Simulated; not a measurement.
# A workflow on C2H3FO2 (SMILES OC(O)=CF)

Wanted: a structure relaxation (singlet C2H3FO2, B2PLYP/pcseg-1), then vibrational wavenumbers (singlet C2H3FO2, B2PLYP/pcseg-1), then a single-point energy (singlet C2H3FO2, CAM-B3LYP/LANL2DZ), then the energy (doublet [C2H3FO2]+, UCAM-B3LYP/LANL2DZ) of C2H3FO2. 

Program for the calculation: unnamed code.

### Step 1. The system as given

The species is C2H3FO2 (8 atoms), meant as a singlet with charge 0. SMILES: `OC(O)=CF`. All atoms were displaced at random from a relaxed shape. The run starts from this shape.

Bond lengths: O1–C2 1.370 Å, C2–O3 1.151 Å, C2–C4 1.499 Å, C4–F5 1.278 Å, O1–H6 0.860 Å, O3–H7 0.963 Å, C4–H8 1.001 Å. Angles: O1–C2–O3 122.0°, O1–C2–C4 117.6°, O3–C2–C4 120.0°, C2–C4–F5 118.3°, C2–O1–H6 106.1°, C2–O3–H7 107.7°, C2–C4–H8 114.6°, F5–C4–H8 127.1°.

### Step 2. A geometry optimisation at B2PLYP/pcseg-1 (run 1)

The input, input.yaml:

```yaml
crystal:
  periodic: [false, false, false]
  atoms:
    - {symbol: O, position_ang: [0.540583, 1.307865, 0.087326]}
    - {symbol: C, position_ang: [0.319639, -0.038976, 0.204714]}
    - {symbol: O, position_ang: [0.994173, -0.714611, 0.848417]}
    - {symbol: C, position_ang: [-0.927593, -0.594797, -0.412994]}
    - {symbol: F, position_ang: [-1.732606, 0.215795, -0.986964]}
    - {symbol: H, position_ang: [-0.098479, 1.612676, -0.401265]}
    - {symbol: H, position_ang: [1.833062, -0.258592, 0.972454]}
    - {symbol: H, position_ang: [-1.023330, -1.588209, -0.337128]}
basis:
  gaussian:
    orbitals: pcseg-1.json
hamiltonian:
  xc: {name: B2PLYP}
relax: {}
```

The basis set pcseg-1 is read from a file made from the Basis Set Exchange's data (not shown).

Launch:

```sh
$ dft run input.yaml --threads 1 --pin off --max-ram 2610MiB --events-out events.jsonl --progress --plain --runs-dir runs
```

Log, cut to the lines that bear on the results:

```text
Warning: RAYON_NUM_THREADS=1 ignored (pool sized by the plan → 1); use --threads N
[...]
Functional definition: B2PLYP
  name "B2PLYP"
[...]
916 factors; integrals over basis functions are off by at most 3.5e-4 eV
[...]
mean field -8913.01157801 eV, -327.5471340355 hartree, gradient 1.9e-6 eV, S^2 0.000000; 0 other end points of the search recorded, 0 dependent functions left out
5 core orbitals not correlated: weight in the atoms' cores, before any rotation towards them, 1.000 or more for the frozen orbitals, at most 0.000 for the correlated occupied ones
reference -8913.01169876 eV, -327.5471384731 hartree; 15, 15 occupied and 65, 65 virtual orbitals, 916 factors
second order -26.66991610 eV of doubles, -0.00000000 eV of singles
[...]
relax step   1: F+E_penalty+E_count = -8920.21245536 eV  Δ(F+E_penalty+E_count) = +0.000e0 eV  max|allowed force component| = 1.541e1 eV/Å  Δτ_max = 0.0000 Å  (43 SCF iters, accepted)
[...]
relax step   3: F+E_penalty+E_count = -8922.77420126 eV  Δ(F+E_penalty+E_count) = -2.157e-1 eV  max|allowed force component| = 1.311e0 eV/Å  Δτ_max = 0.1523 Å  (46 SCF iters, accepted)
[...]
relax step   5: F+E_penalty+E_count = -8922.89595720 eV  Δ(F+E_penalty+E_count) = -8.150e-3 eV  max|allowed force component| = 2.498e-1 eV/Å  Δτ_max = 0.0356 Å  (48 SCF iters, accepted)
[...]
relax step   9: F+E_penalty+E_count = -8922.89771665 eV  Δ(F+E_penalty+E_count) = -3.743e-5 eV  max|allowed force component| = 2.743e-3 eV/Å  Δτ_max = 0.0013 Å  (32 SCF iters, accepted)
916 factors; integrals over basis functions are off by at most 5.9e-4 eV
mean field -8915.61835657 eV, -327.6429313808 hartree, gradient 1.4e-6 eV, S^2 0.000000; 1 other end points of the search recorded, 0 dependent functions left out
5 core orbitals not correlated: weight in the atoms' cores, before any rotation towards them, 1.000 or more for the frozen orbitals, at most 0.000 for the correlated occupied ones
reference -8915.61847840 eV, -327.6429358580 hartree; 15, 15 occupied and 65, 65 virtual orbitals, 916 factors
second order -26.96059291 eV of doubles, -0.00000000 eV of singles
[...]
Total energy: -8922.89783848 eV, -327.9104474069 hartree
Atom 0 at     0.516713     1.280537     0.123957 Å, force     0.001352     0.002576     0.001157 eV/Å
Atom 1 at     0.213681    -0.040974     0.199072 Å, force    -0.002412    -0.000242    -0.000076 eV/Å
Atom 2 at     1.090620    -0.746955     0.942035 Å, force    -0.000708    -0.002743     0.001829 eV/Å
Atom 3 at    -0.854010    -0.598937    -0.378414 Å, force    -0.001082     0.001576    -0.000786 eV/Å
Atom 4 at    -1.717243     0.245612    -1.037608 Å, force    -0.000859    -0.002123    -0.000768 eV/Å
Atom 5 at    -0.140671     1.703063    -0.453828 Å, force     0.000946     0.000616    -0.000201 eV/Å
Atom 6 at     1.929342    -0.259663     0.944992 Å, force     0.000481     0.000137    -0.002087 eV/Å
Atom 7 at    -1.132984    -1.641531    -0.365646 Å, force     0.002282     0.000203     0.000933 eV/Å
Dipole moment:     0.262962     0.102647    -0.043926 e Å
```

Wall time 35 s (1 thread of AMD EPYC 9R45 (Zen 5), shared host); peak memory 0.22 GiB.

Step by step:

```csv
step,energy from the first frame kept (eV),largest force (eV/Å)
1,0.0000,19.8905
2,-2.3461,6.2182
3,-2.5617,1.8107
4,-2.6754,0.5835
5,-2.6835,0.2956
6,-2.6850,0.0564
7,-2.6852,0.0250
8,-2.6852,0.0417
9,-2.6853,0.0034
```

After the run. Bond lengths: O1–C2 1.358 Å, C2–O3 1.349 Å, C2–C4 1.336 Å, C4–F5 1.376 Å, O1–H6 0.972 Å, O3–H7 0.970 Å, C4–H8 1.079 Å. Angles: O1–C2–O3 113.3°, O1–C2–C4 124.1°, O3–C2–C4 122.6°, C2–C4–F5 116.9°, C2–O1–H6 107.8°, C2–O3–H7 107.5°, C2–C4–H8 127.2°, F5–C4–H8 115.9°.

### Step 3. Vibrational wavenumbers at B2PLYP/pcseg-1 (run 2)

The input, molecule.yaml:

```yaml
basis:
  gaussian:
    orbitals: pcseg-1.json
crystal:
  periodic: [false, false, false]
  atoms:
    - {symbol: O, position_ang: [0.516713, 1.280537, 0.123957]}
    - {symbol: C, position_ang: [0.213681, -0.040974, 0.199072]}
    - {symbol: O, position_ang: [1.090620, -0.746955, 0.942035]}
    - {symbol: C, position_ang: [-0.854010, -0.598937, -0.378414]}
    - {symbol: F, position_ang: [-1.717243, 0.245612, -1.037608]}
    - {symbol: H, position_ang: [-0.140671, 1.703063, -0.453828]}
    - {symbol: H, position_ang: [1.929342, -0.259663, 0.944992]}
    - {symbol: H, position_ang: [-1.132984, -1.641531, -0.365646]}
hamiltonian:
  xc: {name: B2PLYP}
phonons:
  amplitude: 0.01
  temperatures:
    t_min: 100
    t_max: 600
    t_step: 100
```

The basis set pcseg-1 is read from a file made from the Basis Set Exchange's data (not shown).

Launch:

```sh
$ dft run molecule.yaml --threads 1 --pin off --max-ram 2610MiB --events-out events.jsonl --progress --plain --runs-dir runs
```

Log, cut to the lines that bear on the results:

```text
Warning: RAYON_NUM_THREADS=1 ignored (pool sized by the plan → 1); use --threads N
[... 2 set-up lines as earlier in the session ...]
[...]
923 factors; integrals over basis functions are off by at most 2.1e-4 eV
[...]
mean field -8915.61838600 eV, -327.6429324622 hartree, gradient 4.2e-6 eV, S^2 0.000000; 0 other end points of the search recorded, 0 dependent functions left out
5 core orbitals not correlated: weight in the atoms' cores, before any rotation towards them, 1.000 or more for the frozen orbitals, at most 0.000 for the correlated occupied ones
reference -8915.61850629 eV, -327.6429368830 hartree; 15, 15 occupied and 65, 65 virtual orbitals, 923 factors
second order -26.96058634 eV of doubles, -0.00000000 eV of singles
[...]
923 factors; integrals over basis functions are off by at most 2.1e-4 eV
[...]
Total energy: -8922.89786460 eV, -327.9104483668 hartree
Atom 0 at     0.516713     1.280537     0.123957 Å, force     0.001334     0.002555     0.001140 eV/Å
Atom 1 at     0.213681    -0.040974     0.199072 Å, force    -0.002251    -0.000211     0.000045 eV/Å
Atom 2 at     1.090620    -0.746955     0.942035 Å, force    -0.000674    -0.002737     0.001817 eV/Å
Atom 3 at    -0.854010    -0.598937    -0.378414 Å, force    -0.001145     0.001531    -0.000808 eV/Å
Atom 4 at    -1.717243     0.245612    -1.037608 Å, force    -0.000978    -0.002031    -0.000840 eV/Å
Atom 5 at    -0.140671     1.703063    -0.453828 Å, force     0.000923     0.000544    -0.000219 eV/Å
Atom 6 at     1.929342    -0.259663     0.944992 Å, force     0.000464     0.000126    -0.002067 eV/Å
Atom 7 at    -1.132984    -1.641531    -0.365646 Å, force     0.002327     0.000224     0.000932 eV/Å
Dipole moment:     0.262962     0.102645    -0.043925 e Å
Vibrations: 180.12 255.96 302.55 411.78 483.24 612.52 629.21 654.59 954.72 1086.02 1214.92 1234.72 1348.15 1432.61 1822.81 3333.44 3768.59 3795.60 cm⁻¹, zero-point energy 1.458152 eV
```

Wall time 2.7 min (1 thread of AMD EPYC 9R45 (Zen 5), shared host); peak memory 0.21 GiB.

### Step 4. A single-point energy at CAM-B3LYP/LANL2DZ (run 3)

The input, job.yaml:

```yaml
crystal:
  periodic: [false, false, false]
  atoms:
    - {symbol: O, position_ang: [0.516713, 1.280537, 0.123957]}
    - {symbol: C, position_ang: [0.213681, -0.040974, 0.199072]}
    - {symbol: O, position_ang: [1.090620, -0.746955, 0.942035]}
    - {symbol: C, position_ang: [-0.854010, -0.598937, -0.378414]}
    - {symbol: F, position_ang: [-1.717243, 0.245612, -1.037608]}
    - {symbol: H, position_ang: [-0.140671, 1.703063, -0.453828]}
    - {symbol: H, position_ang: [1.929342, -0.259663, 0.944992]}
    - {symbol: H, position_ang: [-1.132984, -1.641531, -0.365646]}
basis:
  gaussian: {orbitals: LANL2DZ.json}
magnetization: {spin_polarized: false, initial_magnetization: 0}
hamiltonian: {xc: {name: CAM-B3LYP}}
output: {orbitals: {seedname: orbitals}}
```

The basis set LANL2DZ is read from a file made from the Basis Set Exchange's data (not shown).

Launch:

```sh
$ dft run job.yaml --threads 1 --pin off --max-ram 2610MiB --events-out events.jsonl --progress --plain --runs-dir runs
```

Log:

```text
Warning: RAYON_NUM_THREADS=1 ignored (pool sized by the plan → 1); use --threads N
Functional definition: CAM-B3LYP
  name "CAM-B3LYP"
  parameter alpha = 0.19
  parameter beta = 0.46
  parameter omega = 0.33/bohr
  parameter ac = 0.81
  exchange = (1 - alpha - beta)*b88_x + beta*b88_x_sr(omega) + alpha*exact_x + beta*exact_x_lr(omega)
  correlation = (1 - ac)*vwn5_c + ac*lyp_c
658 factors; integrals over basis functions are off by at most 5.5e-4 eV
234 factors; integrals over basis functions are off by at most 6.6e-6 eV
mean field evaluation 1: about -8924.5423 eV, gradient 4.5e1 eV
mean field evaluation 2: about -8924.2138 eV, gradient 5.0e1 eV
mean field evaluation 4: about -8928.5161 eV, gradient 1.8e0 eV
mean field evaluation 8: about -8928.6646 eV, gradient 6.3e-2 eV
mean field evaluation 16: about -8928.6646 eV, gradient 1.7e-5 eV
mean field -8928.66459643 eV, -328.1223718524 hartree, gradient 1.7e-5 eV, S^2 0.000000; 0 other end points of the search recorded, 0 dependent functions left out
reference -8928.66467884 eV, -328.1223748812 hartree; 20, 20 occupied and 31, 31 virtual orbitals, 658 factors
Total energy: -8928.66467884 eV, -328.1223748812 hartree
```

Run time: 0.88 s. Hardware: 1 thread of AMD EPYC 9R45 (Zen 5), shared host; peak memory 0.14 GiB.

### Step 5. The doublet cation: the energy at UCAM-B3LYP/LANL2DZ (run 4)

The input, run.yaml:

```yaml
crystal:
  periodic: [false, false, false]
  atoms:
    - {symbol: O, position_ang: [0.516713, 1.280537, 0.123957]}
    - {symbol: C, position_ang: [0.213681, -0.040974, 0.199072]}
    - {symbol: O, position_ang: [1.090620, -0.746955, 0.942035]}
    - {symbol: C, position_ang: [-0.854010, -0.598937, -0.378414]}
    - {symbol: F, position_ang: [-1.717243, 0.245612, -1.037608]}
    - {symbol: H, position_ang: [-0.140671, 1.703063, -0.453828]}
    - {symbol: H, position_ang: [1.929342, -0.259663, 0.944992]}
    - {symbol: H, position_ang: [-1.132984, -1.641531, -0.365646]}
basis:
  gaussian:
    orbitals: LANL2DZ.json
total_charge: 1
magnetization:
  spin_polarized: true
  initial_magnetization: 1
hamiltonian:
  xc: {name: CAM-B3LYP}
```

The basis set LANL2DZ is read from a file made from the Basis Set Exchange's data (not shown).

Launch:

```sh
$ dft run run.yaml --threads 1 --pin off --max-ram 2610MiB --events-out events.jsonl --progress --plain --runs-dir runs
```

Log, cut to the lines that bear on the results:

```text
Warning: RAYON_NUM_THREADS=1 ignored (pool sized by the plan → 1); use --threads N
[... 8 set-up lines as earlier in the session ...]
658 factors; integrals over basis functions are off by at most 5.5e-4 eV
234 factors; integrals over basis functions are off by at most 6.6e-6 eV
mean field evaluation 1: about -8911.4618 eV, gradient 4.6e1 eV
mean field evaluation 2: about -8906.0861 eV, gradient 6.2e1 eV
mean field evaluation 4: about -8919.3162 eV, gradient 1.7e0 eV
mean field evaluation 8: about -8919.4586 eV, gradient 1.7e-1 eV
mean field evaluation 16: about -8919.4592 eV, gradient 5.7e-4 eV
mean field -8919.45919187 eV, -327.7840794746 hartree, gradient 7.3e-5 eV, S^2 0.754336; 0 other end points of the search recorded, 0 dependent functions left out
reference -8919.45927557 eV, -327.7840825506 hartree; 20, 19 occupied and 31, 32 virtual orbitals, 658 factors
Total energy: -8919.45927557 eV, -327.7840825506 hartree
```

Run time: 1.6 s. Hardware: 1 thread of AMD EPYC 9R45 (Zen 5), shared host; peak memory 0.17 GiB.

### Step 6. Results

| quantity | value |
| --- | --- |
| run 1, B2PLYP/pcseg-1: total energy at the end | -327.91045 Eh |
| run 1, B2PLYP/pcseg-1: dipole moment (SCF part) | 1.37 D |
| run 2, B2PLYP/pcseg-1: largest force on an atom | 0.003 eV/Å |
| run 2, B2PLYP/pcseg-1: lowest harmonic wavenumber | 180 cm⁻¹ |
| run 2, B2PLYP/pcseg-1: highest harmonic wavenumber | 3796 cm⁻¹ |
| run 2, B2PLYP/pcseg-1: zero-point energy | 140.7 kJ/mol |
| run 3, CAM-B3LYP/LANL2DZ: total energy | -328.12237 Eh |
| run 3, CAM-B3LYP/LANL2DZ: HOMO energy | -7.95 eV |
| run 3, CAM-B3LYP/LANL2DZ: LUMO energy | 2.22 eV |
| run 3, CAM-B3LYP/LANL2DZ: HOMO–LUMO gap | 10.17 eV |
| doublet cation: total energy | -327.78408 Eh |
| doublet cation: ⟨S²⟩ | 0.754 |
| vertical ionisation energy (to the doublet cation) | 9.205 eV |

In words: The vertical ionisation energy comes to 9.21 eV (212 kcal/mol). −ε(HOMO) before ionisation, 7.95 eV, is 1.26 eV below this ionisation energy. The optimisation (run 1, B2PLYP/pcseg-1) took 8 steps and changed the energy by -2.685 eV. All 18 modes (run 2, B2PLYP/pcseg-1) are real, so the shape is a minimum at this level.
